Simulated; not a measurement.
Input:

Input:
```yaml
crystal:
  periodic: [false, false, false]
  atoms:
    - {symbol: C, position_ang: [0.00340085, 0.10411341, 0.84463058]}
    - {symbol: C, position_ang: [-0.00316901, 0.02839917, -0.68472531]}
    - {symbol: H, position_ang: [-0.87168362, -0.45775013, 1.22954120]}
    - {symbol: H, position_ang: [0.88597729, -0.45133029, 1.22167274]}
    - {symbol: H, position_ang: [-0.00176189, -0.97997600, -1.19312952]}
    - {symbol: H, position_ang: [-0.88238004, 0.54379300, -1.10483906]}
    - {symbol: H, position_ang: [0.86845721, 0.55018792, -1.11267697]}
basis:
  gaussian:
    orbitals: def2-TZVPD
hamiltonian:
  xc: {name: B2GP-PLYP}
total_charge: -1
magnetization: {spin_polarized: false}
correlation: {electrons: outside_noble_gas}
```

Predict the final energy.

-79.06453 Eh (B2GP-PLYP/def2-TZVPD). The basis has 119 functions.
